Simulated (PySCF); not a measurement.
**CCSD(T)/STO-6G run of BCl (SMILES [B]Cl)**

What is the energy change on altering one bond length of BCl at CCSD(T)/STO-6G? Input form: a Python script.

The calculation is run with PySCF 2.14.0.

12 further runs of the same task are left out: 2 that didn't finish, 10 set aside as unsound or not needed.

### 1 The system as given

BCl: 2 atoms, total charge 0, spin state singlet. SMILES: `[B]Cl`. The shape is that of a GFN2-xTB optimisation.

Bond lengths: B1–Cl2 1.579 Å.

### 2 The energy at CCSD(T)/STO-6G

Input file input.xyz:

```xyz
2

B      0.000000     0.000000     0.000000
Cl     0.000000     0.000000     1.578530
```

Input file job.py:

```python
from pyscf import gto, scf, cc

mol = gto.M(
    atom='input.xyz',
    basis='sto-6g',
    verbose=4,
    max_memory=1860,
    charge=0,
)

mf = scf.RHF(mol)
mf.conv_tol = 1e-10
mf.kernel()
if not mf.converged:
    mf = mf.newton().run(mf.mo_coeff, mf.mo_occ)

mycc = cc.CCSD(mf, frozen=6)
mycc.kernel()
e_t = mycc.ccsd_t()
e_tot = mycc.e_tot + e_t
print('E = %.10f Eh' % e_tot)
```

Started as:

```
$ OMP_NUM_THREADS=1 python job.py
```

The program printed:

```text
PySCF version 2.14.0

[INPUT] num. atoms = 2
[INPUT] num. electrons = 22
[INPUT] charge = 0
[INPUT] spin (= nelec alpha-beta = 2S) = 0
[INPUT] symmetry False subgroup None
[INPUT] Mole.unit = angstrom
[INPUT] Symbol           X                Y                Z      unit          X                Y                Z       unit  Magmom
[INPUT]  1 B      0.000000000000   0.000000000000   0.000000000000 AA    0.000000000000   0.000000000000   0.000000000000 Bohr   0.0
[INPUT]  2 Cl     0.000000000000   0.000000000000   1.578530000000 AA    0.000000000000   0.000000000000   2.982989379410 Bohr   0.0

nuclear repulsion = 28.4949053411719
number of shells = 8
number of NR pGTOs = 84
number of NR cGTOs = 14
basis = sto-6g
ecp = {}

******** <class 'pyscf.scf.hf.RHF'> ********
method = RHF
initial guess = minao
damping factor = 0
level_shift factor = 0
DIIS = <class 'pyscf.scf.diis.CDIIS'>
diis_start_cycle = 1
diis_space = 8
diis_damp = 0
SCF conv_tol = 1e-10
SCF conv_tol_grad = None
SCF max_cycles = 50
direct_scf = True
direct_scf_tol = 1e-13
Set gradient conv threshold to 1e-05
Initial guess from minao.
init E= -482.539305093266
  HOMO = -0.173389267469595  LUMO = 0.177697673034806  gap/eV = 9.55356
cycle= 1 E= -482.460951099213  delta_E= 0.0784  |g|= 0.183  |ddm|= 1.73
  HOMO = -0.317226554950724  LUMO = 0.224856369532564  gap/eV = 14.75083
cycle= 2 E= -482.476763590139  delta_E= -0.0158  |g|= 0.0396  |ddm|= 0.512
  HOMO = -0.283487362632828  LUMO = 0.25663888948191  gap/eV = 14.69758
cycle= 3 E= -482.477528832152  delta_E= -0.000765  |g|= 0.00998  |ddm|= 0.0723
  HOMO = -0.284568807690646  LUMO = 0.25627013685028  gap/eV = 14.71698
cycle= 4 E= -482.477613761197  delta_E= -8.49e-05  |g|= 0.00142  |ddm|= 0.049
  HOMO = -0.28453499149472  LUMO = 0.256178299446341  gap/eV = 14.71356
cycle= 5 E= -482.477615521599  delta_E= -1.76e-06  |g|= 0.000227  |ddm|= 0.00612
  HOMO = -0.284593631139621  LUMO = 0.25618908411712  gap/eV = 14.71545
cycle= 6 E= -482.4776155505  delta_E= -2.89e-08  |g|= 1.18e-05  |ddm|= 0.000639
  HOMO = -0.284589129300365  LUMO = 0.256186254580627  gap/eV = 14.71525
cycle= 7 E= -482.477615550621  delta_E= -1.21e-10  |g|= 6.93e-07  |ddm|= 4.06e-05
  HOMO = -0.284589221464838  LUMO = 0.256186329049049  gap/eV = 14.71525
cycle= 8 E= -482.477615550622  delta_E= -3.98e-13  |g|= 1.81e-08  |ddm|= 1.95e-06
  HOMO = -0.284589226296186  LUMO = 0.256186335325927  gap/eV = 14.71525
Extra cycle  E= -482.477615550622  delta_E= -1.14e-13  |g|= 6.29e-09  |ddm|= 3.68e-08
converged SCF energy = -482.477615550622

******** <class 'pyscf.cc.ccsd.CCSD'> ********
CC2 = 0
CCSD nocc = 5, nmo = 8
frozen orbitals 6
max_cycle = 50
direct = 0
conv_tol = 1e-07
conv_tol_normt = 1e-05
diis_space = 6
diis_start_cycle = 0
diis_start_energy_diff = 1e+09
Init t2, MP2 energy = -482.517154704027  E_corr(MP2) -0.0395391534051231
Init E_corr(CCSD) = -0.0395391534051231
cycle = 1  E_corr(CCSD) = -0.0490755067202117  dE = -0.00953635332  norm(t1,t2) = 0.0686742
cycle = 2  E_corr(CCSD) = -0.0552569526527153  dE = -0.00618144593  norm(t1,t2) = 0.035891
cycle = 3  E_corr(CCSD) = -0.0610364621179103  dE = -0.00577950947  norm(t1,t2) = 0.0205318
cycle = 4  E_corr(CCSD) = -0.0614104405753723  dE = -0.000373978457  norm(t1,t2) = 0.00333904
cycle = 5  E_corr(CCSD) = -0.0612538007109363  dE = 0.000156639864  norm(t1,t2) = 0.0011958
cycle = 6  E_corr(CCSD) = -0.0612788770826202  dE = -2.50763717e-05  norm(t1,t2) = 0.000215845
cycle = 7  E_corr(CCSD) = -0.0612634850947296  dE = 1.53919879e-05  norm(t1,t2) = 4.29385e-05
cycle = 8  E_corr(CCSD) = -0.0612670179299467  dE = -3.53283522e-06  norm(t1,t2) = 1.34932e-05
cycle = 9  E_corr(CCSD) = -0.061266923757556  dE = 9.41723907e-08  norm(t1,t2) = 1.29691e-06
CCSD converged
E(CCSD) = -482.5388824743795  E_corr = -0.06126692375755602
CCSD(T) correction = -0.00223102686084343
E = -482.5411135012 Eh
```

It took 0.76 s on 1 thread of Arm Neoverse V1, shared host; peak memory 0.1 GiB.

### 3 The distorted shape at the same level

Input file calc.py:

```python
from pyscf import gto, cc

system = gto.M(
    atom=[
    ('B', (0.000000, 0.000000, -1.262870)),
    ('Cl', (0.000000, 0.000000, 1.578530)),
],
    verbose=3,
    basis='sto-6g',
    max_memory=1860,
    charge=0,
    spin=0,
)

mf = system.RHF()
mf.conv_tol = 1e-10
mf.kernel()
if not mf.converged:
    mf = mf.newton().run(mf.mo_coeff, mf.mo_occ)

mycc = cc.CCSD(mf, frozen=6)
mycc.kernel()
e_t = mycc.ccsd_t()
etot = mycc.e_tot + e_t
print('Final energy', etot)
```

Started as:

```
$ OMP_NUM_THREADS=1 python calc.py
```

The program printed:

```text
converged SCF energy = -482.350611632037
E(CCSD) = -482.435615677482  E_corr = -0.08500404544530948
CCSD(T) correction = -0.00270366453237909
Final energy -482.4383193420143
```

Run time: 0.93 s. Hardware: 1 thread of Arm Neoverse V1, shared host; peak memory 0.12 GiB.

### 4 Outcome

Level: CCSD(T)/STO-6G, 6 core orbitals frozen.

```
                                                          quantity          value
                                         first shape: total energy  -482.54111 Eh
                 first shape: dipole moment (Hartree–Fock density)         0.53 D
                  first shape: HOMO energy (Hartree–Fock orbitals)       -7.74 eV
                  first shape: LUMO energy (Hartree–Fock orbitals)        6.97 eV
                first shape: HOMO–LUMO gap (Hartree–Fock orbitals)       14.72 eV
          first shape: correlation energy (6 core orbitals frozen)      -63.5 mEh
                                       first shape: (T) correction      -2.23 mEh
                                        first shape: T1 diagnostic          0.013
                                     distorted shape: total energy  -482.43832 Eh
             distorted shape: dipole moment (Hartree–Fock density)         7.37 D
              distorted shape: HOMO energy (Hartree–Fock orbitals)       -6.68 eV
              distorted shape: LUMO energy (Hartree–Fock orbitals)        2.83 eV
            distorted shape: HOMO–LUMO gap (Hartree–Fock orbitals)        9.50 eV
      distorted shape: correlation energy (6 core orbitals frozen)      -87.7 mEh
                                   distorted shape: (T) correction      -2.70 mEh
                                    distorted shape: T1 diagnostic          0.050
energy change with the B1–Cl2 bond stretched from 1.579 to 2.841 Å       2.797 eV
```

**Reading.** With the B1–Cl2 bond stretched from 1.579 to 2.841 Å the energy rises by 2.80 eV (270 kJ/mol). The first shape isn't relaxed at this level, so the change isn't measured from a minimum. The minimal basis adds a large error of its own. The triples (first shape) make up 3.5 % of the correlation energy. The T1 diagnostic (distorted shape) of 0.050 is above the customary mark for such species, so a single reference may not serve. The triples (distorted shape) make up 3.1 % of the correlation energy.
